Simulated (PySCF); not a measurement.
Calibrating a computed adiabatic ionisation energy

Computed at ωB97X-D3(BJ)/ma-def2-TZVP // PBE0-D3(BJ)/def2-SVP with PySCF (density fitting, grid level 2). The prefix ma- adds one diffuse s and one diffuse p function on all atoms but H. ωB97X-D3(BJ) is ωB97X-V with D3(BJ) in place of VV10. Zero-point energies come from unscaled PBE0-D3(BJ)/def2-SVP harmonic frequencies.

```csv
molecule,computed / eV,measured / eV
"1-ethenylaziridine, `C=CN1CC1` (C4H7N)",7.84,8.20
"pyrrolidine, `C1CCNC1` (C4H9N)",7.90,8.41
"dimethylamine, `CNC` (C2H7N)",8.25,8.24
"2-methylallylamine, `C=C(C)CN` (C4H9N)",8.63,8.80
"methylenimine, `C=N` (CH3N)",9.88,?
`C=CCC#N` (C4H5N),10.34,10.20
```

**Question.** Fit a straight line to the complete rows and predict the measured value of methylenimine, `C=N` (CH3N).

**Answer.** measured = 1.927 + 0.7965·computed (5 points, rms 0.15 eV, correlation 0.981). At 9.88 this gives 9.80 eV; the measured value is 9.93 eV, so the fit is off by 0.13. One far point carries much of this line.

Measured values: NIST Chemistry WebBook, evaluated or the median of agreeing entries.

pyrrolidine: the gap is larger than usual, and may come from another state, site, conformer or species, from an onset or band maximum that doesn't mark the energy named, from the functional or basis, or from an outlying measurement.

(methylenimine) Structures, frequencies and single points took 67 s of wall time on 1 thread of Arm Neoverse N1 (shared host), launched as `OMP_NUM_THREADS=1 python redox_run.py task.json out`.
